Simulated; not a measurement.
Results of rVV10 (PAW) for chalcopyrite AgAlSe₂.

Numerical settings: plane-wave cutoff 520 eV, 8×8×8 k mesh, Fermi–Dirac smearing 0.01 eV, no spin polarisation, scalar-relativistic PAW data made under PBE.

On both sides of the equilibrium volume: at 24.967 Å³/atom the pressure is 1.16 GPa and the direct gap at Γ 0.969 eV; at 25.986 Å³/atom they are -1.02 GPa and 0.846 eV. The fitted bulk modulus is 54.3 GPa.

Task: Work out the volume deformation potential of this gap and its pressure coefficient, in two ways.

Result: a_V = dE_g/d ln V = (0.846 − 0.969)/ln(25.986/24.967) = -3.07 eV. Since dP = −B d ln V, dE_g/dP = −a_V/B = 57 meV/GPa. Straight from the pressures: (0.969 − 0.846)/(1.16 − (-1.02)) = 56 meV/GPa. At this level and over this range the gap at Γ widens under pressure.

Spin–orbit coupling is not included.

Note: the volume lies 7 % above that of the published cell; the bulk modulus comes from volumes at which shape and atoms were relaxed.
